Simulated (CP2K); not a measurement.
# CH5NSi (SMILES C1N[SiH2]1): GFN1-xTB

Aim: the vertical ionisation energy of CH5NSi at GFN1-xTB, from 2 runs. 

The calculation is run with CP2K 2026.2.

1 further run of the same task is left out (it didn't finish).

### Step 1. The molecule

The species is CH5NSi (8 atoms), meant as a singlet with charge 0. As SMILES, `C1N[SiH2]1`. The coordinates come from a GFN2-xTB relaxation.

Bond lengths: C1–N2 1.483 Å, C1–Si3 1.866 Å, N2–Si3 1.726 Å, C1–H4 1.083 Å, C1–H5 1.084 Å, N2–H6 1.008 Å, Si3–H7 1.454 Å, Si3–H8 1.447 Å. Some angles: C1–N2–Si3 70.6°, N2–C1–Si3 60.8°, C1–Si3–N2 48.6°, C1–N2–H6 118.1°, Si3–N2–H6 130.4°, N2–C1–H4 112.4°, N2–C1–H5 117.1°, Si3–C1–H4 123.1°, Si3–C1–H5 120.3°, C1–Si3–H7 117.3°.

### Step 2. Energy and forces at GFN1-xTB

The input, qs.inp:

```
&GLOBAL
  PROJECT qs
  RUN_TYPE ENERGY_FORCE
  PRINT_LEVEL MEDIUM
&END

&FORCE_EVAL
  METHOD QS
  &DFT
    &QS
      METHOD XTB
      EPS_DEFAULT 1.0E-10
      &XTB
        GFN_TYPE 1
        CHECK_ATOMIC_CHARGES F
      &END
    &END
    &POISSON
      PERIODIC NONE
      POISSON_SOLVER ANALYTIC
    &END
    ! self-consistent field
    &SCF
      SCF_GUESS ATOMIC
      EPS_SCF 1.0E-07
      MAX_SCF 40
      &OT
        MINIMIZER CG
        PRECONDITIONER FULL_SINGLE_INVERSE
      &END
      &OUTER_SCF
        EPS_SCF 1.0E-07
        MAX_SCF 8
      &END
    &END
    ! extra output
    &PRINT
      &MOMENTS
        PERIODIC F
        REFERENCE COM
        MAX_MOMENT 1
      &END
      &MO_CUBES
        NLUMO 5
        NHOMO -1
        WRITE_CUBE F
      &END
      &HIRSHFELD OFF
      &END
    &END
  &END
  ! atoms, cell and kinds
  &SUBSYS
    &CELL
      ABC 13.7 13.5 12.4
      PERIODIC NONE
    &END
    &COORD
      C      6.059105     7.348805     5.694180
      N      6.359155     7.578985     7.128400
      Si     7.278125     6.232705     6.560620
      H      5.024535     7.076865     5.526750
      H      6.405705     8.096975     4.991090
      H      6.656205     8.499975     7.408910
      H      8.675465     6.344325     6.173930
      H      6.826395     5.000025     7.168760
    &END
  &END
  ! extra output
  &PRINT
    &FORCES ON
    &END
  &END
&END
```

Started as:

```bash
$ OMP_NUM_THREADS=1 cp2k.psmp -i qs.inp -o qs.out
```

Output:

```text
CP2K| version string:                                       CP2K version 2026.2
[...]
 GLOBAL| Method name                                                        CP2K
[...]
 GLOBAL| Run type                                                   ENERGY_FORCE
[...]
                             - Atoms:                                          8
[...]
                             - Spherical basis functions:                     27
[...]
 Number of electrons:                                                         18
[...]
     1 OT CG       0.80E-01    0.0     0.11252331        -9.7519528396 -9.75E+00
[...]
    19 OT CG       0.77E-01    0.0     0.00000008        -9.8270343856 -3.22E-13
  *** SCF run converged in    19 steps ***
[...]
 TB_DIPOLE| Moment [Debye]          0.77405987      -0.07444500      -0.54940638
 TB_DIPOLE| Derivative [a.u.]       0.00000000       0.00000000       0.00000000
[...]
 ENERGY| Total FORCE_EVAL ( QS ) energy [hartree]             -9.827034385588034
 FORCES| Atomic forces [hartree/bohr]
 FORCES|   Atom     x               y               z               |f|
 FORCES|      1  7.49686081E-03 -2.15430819E-02 -2.30613712E-02   3.24366173E-02
 FORCES|      2  2.28826937E-02 -1.40937460E-03  2.73135741E-02   3.56599963E-02
 FORCES|      3 -1.07751549E-02  4.33728515E-03 -2.03457876E-03   1.17921803E-02
 FORCES|      4 -7.27668291E-03  4.39196092E-03 -1.49163761E-03   8.62927678E-03
 FORCES|      5 -2.37972096E-03  7.96483576E-03 -1.89907390E-03   8.52690813E-03
 FORCES|      6 -8.85118493E-03  5.97020388E-03 -5.12102284E-04   1.06887351E-02
 FORCES|      7 -4.37664825E-03 -1.55321911E-03  3.43204454E-03   5.77464018E-03
 FORCES|      8  3.27983743E-03  1.84138985E-03 -1.74685485E-03   4.14723426E-03
 FORCES| Sum     2.77122075E-16  2.14672030E-16  2.42427606E-16
 FORCES| Total atomic force                                       4.26206369E-16
[...]
```

Wall time 0.42 s (1 thread of Arm Neoverse V2, shared host).

### Step 3. The doublet cation

The input, mol.inp:

```
&GLOBAL
  PROJECT_NAME mol
  RUN_TYPE ENERGY_FORCE
  PRINT_LEVEL MEDIUM
&END GLOBAL

&FORCE_EVAL
  METHOD QUICKSTEP
  &DFT
    CHARGE 1
    MULTIPLICITY 2
    UKS T
    &QS
      METHOD XTB
      EPS_DEFAULT 1.0E-10
      &XTB
        GFN_TYPE 1
        CHECK_ATOMIC_CHARGES F
      &END XTB
    &END QS
    &POISSON
      PERIODIC NONE
      POISSON_SOLVER ANALYTIC
    &END POISSON
    &SCF
      SCF_GUESS ATOMIC
      EPS_SCF 1.0E-07
      MAX_SCF 100
      &DIAGONALIZATION
        ALGORITHM STANDARD
      &END DIAGONALIZATION
      &MIXING
        METHOD BROYDEN_MIXING
        ALPHA 0.3
        NBUFFER 8
      &END MIXING
    &END SCF
    &PRINT
      &MOMENTS
        PERIODIC F
        REFERENCE COM
        MAX_MOMENT 1
      &END MOMENTS
      &MO ON
        ENERGIES T
        OCCUPATION_NUMBERS T
        NDIGITS 6
        &EACH
          QS_SCF 0
        &END EACH
        ADD_LAST NUMERIC
      &END MO
      &HIRSHFELD OFF
      &END HIRSHFELD
    &END PRINT
  &END DFT
  &SUBSYS
    &CELL
      ABC 13.7 13.5 12.4
      PERIODIC NONE
    &END CELL
    &COORD
      C      6.059105     7.348805     5.694180
      N      6.359155     7.578985     7.128400
      Si     7.278125     6.232705     6.560620
      H      5.024535     7.076865     5.526750
      H      6.405705     8.096975     4.991090
      H      6.656205     8.499975     7.408910
      H      8.675465     6.344325     6.173930
      H      6.826395     5.000025     7.168760
    &END COORD
  &END SUBSYS
  &PRINT
    &FORCES ON
    &END FORCES
  &END PRINT
&END FORCE_EVAL
```

Started as:

```bash
$ OMP_NUM_THREADS=1 cp2k.psmp -i mol.inp -o mol.out
```

Output:

```text
CP2K| version string:                                       CP2K version 2026.2
[...]
 GLOBAL| Method name                                                        CP2K
[...]
 GLOBAL| Run type                                                   ENERGY_FORCE
[...]
                             - Atoms:                                          8
[...]
                             - Spherical basis functions:                     27
[...]
 Number of electrons:                                                          9
[...]
     1 NoMix/Diag. 0.30E+00    0.0     0.59969828        -9.2199416825 -9.22E+00
[...]
    60 Broy./Diag. 0.30E+00    0.0     0.00000008        -9.3236059370  1.05E-08
  *** SCF run converged in    60 steps ***
[...]
 TB_DIPOLE| Moment [Debye]          0.48077003       0.20439406      -0.95419121
 TB_DIPOLE| Derivative [a.u.]       0.00000000       0.00000000       0.00000000
[...]
 ENERGY| Total FORCE_EVAL ( QS ) energy [hartree]             -9.323605928937022
 FORCES| Atomic forces [hartree/bohr]
 FORCES|   Atom     x               y               z               |f|
 FORCES|      1 -8.80088890E-03  2.55139772E-02  8.60054589E-03   2.83264553E-02
 FORCES|      2 -4.84869322E-03 -1.68112375E-03 -1.58615891E-02   1.66711131E-02
 FORCES|      3  2.11708803E-02 -3.32618666E-02  1.40327905E-02   4.18506529E-02
 FORCES|      4 -2.92108134E-03 -1.03910641E-02 -2.54798568E-03   1.10904986E-02
 FORCES|      5 -2.52894898E-03  9.09001952E-03 -1.31159028E-03   9.52598062E-03
 FORCES|      6  1.20424508E-03  1.03879764E-02 -1.62653497E-03   1.05832829E-02
 FORCES|      7 -2.77744667E-03  1.02047580E-04  5.86025622E-04   2.84043126E-03
 FORCES|      8 -4.98066226E-04  2.40033634E-04 -1.87166195E-03   1.95161589E-03
 FORCES| Sum     1.29345319E-16  1.15060956E-16  2.33753988E-16
 FORCES| Total atomic force                                       2.90878260E-16
[...]
```

Wall time 0.32 s (1 thread of Arm Neoverse V2, shared host).

### Step 4. Summary of results

At GFN1-xTB:

```
                                                 quantity         value
                             singlet CH5NSi: total energy   -9.82703 Eh
singlet CH5NSi: dipole moment (from atomic charges alone)        0.95 D
                              singlet CH5NSi: HOMO energy     -10.33 eV
                        singlet CH5NSi: dispersion energy  -5.11 kJ/mol
                 singlet CH5NSi: largest force on an atom    1.834 eV/Å
                             doublet cation: total energy   -9.32361 Eh
       doublet cation: HOMO energy (highest over α and β)     -17.12 eV
                        doublet cation: dispersion energy  -5.11 kJ/mol
                 doublet cation: largest force on an atom    2.152 eV/Å
       vertical ionisation energy (to the doublet cation)     13.699 eV
```

What this shows: The vertical ionisation energy comes to 13.70 eV (1322 kJ/mol). The largest force (singlet CH5NSi) is 1.83 eV/Å: the shape isn't a stationary point for this species at this level. No empirical shift is applied, and without it xTB methods put this difference several eV too high. The dipole (singlet CH5NSi) comes from point charges on the atoms alone, without atomic dipoles, so it is partial.
